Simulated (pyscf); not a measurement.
7 gas-phase steps of one pattern: 1,1-elimination on the singlet surface, Al–H + Al–N or Ga–H + Ga–N or Ga–H + Ga–P or H–In + In–N broken and H–N or H–P formed. Single points on ωB97X-D3(BJ)/def2-SVP structures (PySCF, gas phase). Electronic energies in kJ/mol, between the relaxed ends of the descent from the saddle (adducts or complexes of the species named), with the reactant end as zero; ΔE‡ and ΔE at ωB97X-D3(BJ)/def2-TZVP. Rows were drawn at random from the steps of this pattern with a verified saddle, stable references and a bound adduct at one end at least.

```tsv
row	step	ΔE	ΔE‡
1	H₂N–InH–OH → HO–In [singlet] + NH₃	-99.4	219.5
2	H₃C–InH–NH₂ → H₃C–In [singlet] + NH₃	-19.7	231.4
3	H₂N–GaH–OH → HO–Ga [singlet] + NH₃	+7.6	271.8
4	H₂N–GaH₂ → NH₃ + GaH [singlet]	+78.1	289.4
5	H₂P–GaH₂ → PH₃ + GaH [singlet]	+98.4	255.1
6	H₂N–AlH–Cl -> Al–Cl [singlet] + NH₃	+106.1	?
7	H₂N–AlH₂ → AlH [singlet] + NH₃	+157.3	323.9
```

Question: From a straight line through the complete rows, estimate the missing barrier and say how far the line can be trusted.

Answer: Over the 6 complete rows the means are +37.1 (ΔE) and 265.2 (ΔE‡); least squares gives b = 0.36 and a = 251.8 kJ/mol, with residuals of 17.6 kJ/mol (root mean square; largest 32.1, row 5). For row 6: 251.8 + 0.36 × (+106.1) = 290.0 kJ/mol. The computed barrier is 308.2 kJ/mol, 18.2 over the line. The barriers run from 219.5 to 323.9 kJ/mol, well beyond the scatter, so the line catches the rise of the barrier with ΔE. With only six rows and misses of up to about 32 kJ/mol, it gives a single barrier only roughly. Each barrier is that of the saddle found. Elements up to Kr have no core potential and no relativistic terms here. Elements past Kr carry the def2 core potentials, without spin-orbit coupling.
